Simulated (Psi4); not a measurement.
**HF (hydrogen fluoride) at B3LYP/jun-cc-pVDZ (sweep point 2)**

What is the vertical ionisation energy of HF (hydrogen fluoride) at B3LYP/jun-cc-pVDZ (sweep point 2)? 

Program for the calculation: Psi4 1.11.

### Step 1. Starting point

The species is HF (2 atoms), meant as a singlet with charge 0. SMILES: `F`. Geometry: relaxed at PBE0-D4/def2-TZVP.

Bond lengths: F1–H2 0.920 Å.

### Step 2. A single-point energy at B3LYP/jun-cc-pVDZ (sweep point 2)

run.py

```python
import psi4

psi4.set_memory(1600000000)
psi4.set_num_threads(1)
psi4.set_output_file('fh.out', False)

mol = psi4.geometry("""
0 1
F     -0.390000     0.144600    -0.196400
H      0.390000    -0.144600     0.196400
symmetry c1
""")

options = {'basis': 'jun-cc-pVDZ', 'reference': 'rks', 'puream': True, 'scf_type': 'pk', 'dft_radial_points': 99, 'dft_spherical_points': 590}
psi4.set_options(options)

e_tot = psi4.energy("B3LYP")
print(f'B3LYP energy: {e_tot:.10f} Eh')
for k, v in sorted(psi4.core.scalar_variables().items()):
    print(f'{k:45s} {v:18.10f}')
```

Command:

```console
$ python run.py
```

fh.out (excerpt; [...] marks lines left out):

```text
[...]
  Running in c1 symmetry.
[...]
  Nuclear repulsion =    5.176952311050555
[...]
  Multiplicity = 1
[...]
  Nalpha       = 5
  Nbeta        = 5
[...]
    Number of basis functions: 23
[...]
   @RKS iter   1:  -100.39972408323860   -1.79358e-01   1.80015e-02 ADIIS/DIIS
[...]
   @RKS iter   6:  -100.45724933330779   -9.37798e-08   6.83657e-07 DIIS
[...]
    Orbital Energies [Eh]
    ---------------------
    Doubly Occupied:
       1A    -24.712014     2A     -1.214826     3A     -0.560462
       4A     -0.423318     5A     -0.423318
[...]
  @RKS Final Energy:  -100.45724933330779
   => Energetics <=
    Nuclear Repulsion Energy =              5.1769523110505551
    One-Electron Energy =                -150.3345678521978925
    Two-Electron Energy =                  53.4384372783364228
    DFT Exchange-Correlation Energy =      -8.7380710704968632
    Empirical Dispersion Energy =           0.0000000000000000
    VV10 Nonlocal Energy =                  0.0000000000000000
    Total Energy =                       -100.4572493333077858
[...]
 Multipole Moments:
 ------------------------------------------------------------------------------------
     Multipole            Electronic (a.u.)      Nuclear  (a.u.)        Total (a.u.)
 ------------------------------------------------------------------------------------
 L = 1.  Multiply by 2.5417464519 to convert [e a0] to [Debye]
 Dipole X            :          0.0000000           -0.0000000            0.0000000
 Dipole Y            :         -0.0000000            0.0000000           -0.0000000
 Dipole Z            :         -0.0990361            0.8627082            0.7636721
 Magnitude           :                                                    0.7636721
[...]
```

Standard output:

```text
B3LYP energy: -100.4572493333 Eh
CURRENT ENERGY                                   -100.4572493333
CURRENT REFERENCE ENERGY                         -100.4572493333
DD SOLVATION ENERGY                                 0.0000000000
DFT FUNCTIONAL TOTAL ENERGY                      -100.4572493333
DFT TOTAL ENERGY                                 -100.4572493333
DFT VV10 ENERGY                                     0.0000000000
DFT XC ENERGY                                      -8.7380710705
GRID ELECTRONS ALPHA                                4.9999999999
GRID ELECTRONS BETA                                 4.9999999999
GRID ELECTRONS TOTAL                                9.9999999997
NUCLEAR REPULSION ENERGY                            5.1769523111
ONE-ELECTRON ENERGY                              -150.3345678522
PCM POLARIZATION ENERGY                             0.0000000000
PE ENERGY                                           0.0000000000
SCF ITERATION ENERGY                             -100.4572493333
SCF ITERATIONS                                      6.0000000000
SCF TOTAL ENERGY                                 -100.4572493333
TWO-ELECTRON ENERGY                                53.4384372783
XC GRID RADIAL POINTS                              99.0000000000
XC GRID SPHERICAL POINTS                          590.0000000000
XC GRID TOTAL POINTS                           114648.0000000000
```

Run time: 1.7 s. Hardware: 1 thread of INTEL XEON PLATINUM 8581C at 2.30GHz (Emerald Rapids), shared host; peak memory 0.3 GiB.

### Step 3. The doublet cation, same level

run.py

```python
import psi4

psi4.set_memory('1600 MB')
psi4.set_num_threads(1)
psi4.set_output_file('run.log', False)

geom = psi4.geometry("""
1 2
F     -0.390000     0.144600    -0.196400
H      0.390000    -0.144600     0.196400
symmetry c1
""")

options = {'basis': 'jun-cc-pVDZ', 'reference': 'uks', 'puream': True, 'scf_type': 'pk', 'dft_radial_points': 99, 'dft_spherical_points': 590, 'maxiter': 150}
psi4.set_options(options)

result, w = psi4.energy('b3lyp', molecule=geom, return_wfn=True)
print(f'b3lyp energy: {result:.10f} Eh')
```

Command:

```console
$ python run.py
```

run.log:

```text
[...]
  Running in c1 symmetry.
[...]
  Nuclear repulsion =    5.176952311050555
[...]
  Multiplicity = 2
[...]
  Nalpha       = 5
  Nbeta        = 4
[...]
    Number of basis functions: 23
[...]
   @UKS iter   1:   -99.83379583959241    3.86570e-01   1.02056e-02 ADIIS/DIIS
[...]
   @UKS iter   7:   -99.85627762052323   -1.07282e-08   5.51835e-07 DIIS
[...]
   @S^2 Observed:                7.514603407E-01
[...]
    Orbital Energies [Eh]
    ---------------------
    Alpha Occupied:
       1A    -25.381369     2A     -1.832007     3A     -1.124331
       4A     -1.093214     5A     -1.000217
    Alpha Virtual:
       6A     -0.330934     7A     -0.125775     8A     -0.122191
       9A     -0.114522    10A     -0.047652    11A      0.309027
      12A      0.755960    13A      0.789535    14A      0.863686
      15A      0.919827    16A      0.951903    17A      1.495315
      18A      1.706096    19A      2.911894    20A      2.912079
      21A      3.182883    22A      3.249645    23A      4.022995
[...]
  @UKS Final Energy:   -99.85627762052323
   => Energetics <=
    Nuclear Repulsion Energy =              5.1769523110505551
    One-Electron Energy =                -144.4607716514319122
    Two-Electron Energy =                  47.8250624111990987
    DFT Exchange-Correlation Energy =      -8.3975206913409579
    Empirical Dispersion Energy =           0.0000000000000000
    VV10 Nonlocal Energy =                  0.0000000000000000
    Total Energy =                        -99.8562776205232296
[...]
 Multipole Moments:
 ------------------------------------------------------------------------------------
     Multipole            Electronic (a.u.)      Nuclear  (a.u.)        Total (a.u.)
 ------------------------------------------------------------------------------------
 L = 1.  Multiply by 2.5417464519 to convert [e a0] to [Debye]
 Dipole X            :          0.0000000           -0.0000000            0.0000000
 Dipole Y            :         -0.0000000            0.0000000           -0.0000000
 Dipole Z            :          0.0541269            0.8627082            0.9168351
 Magnitude           :                                                    0.9168351
[...]
```

Standard output:

```text
b3lyp energy: -99.8562776205 Eh
```

Run time: 2.1 s. Hardware: 1 thread of INTEL XEON PLATINUM 8581C at 2.30GHz (Emerald Rapids), shared host; peak memory 0.3 GiB.

### Step 4. Results

At B3LYP/jun-cc-pVDZ (sweep point 2):

| quantity | value |
| --- | --- |
| singlet HF: total energy | -100.45725 Eh |
| singlet HF: dipole moment | 1.94 D |
| singlet HF: HOMO energy | -11.52 eV |
| singlet HF: LUMO energy | 0.86 eV |
| singlet HF: HOMO–LUMO gap | 12.38 eV |
| doublet cation: total energy | -99.85628 Eh |
| doublet cation: HOMO energy (highest over α and β) | -26.29 eV |
| doublet cation: LUMO energy (lowest over α and β) | -21.32 eV |
| doublet cation: ⟨S²⟩ | 0.751 |
| vertical ionisation energy (to the doublet cation) | 16.353 eV |

What this shows: Removing an electron at fixed nuclei costs 16.35 eV (1578 kJ/mol). −ε(HOMO) before ionisation, 11.52 eV, is 4.83 eV below this ionisation energy.
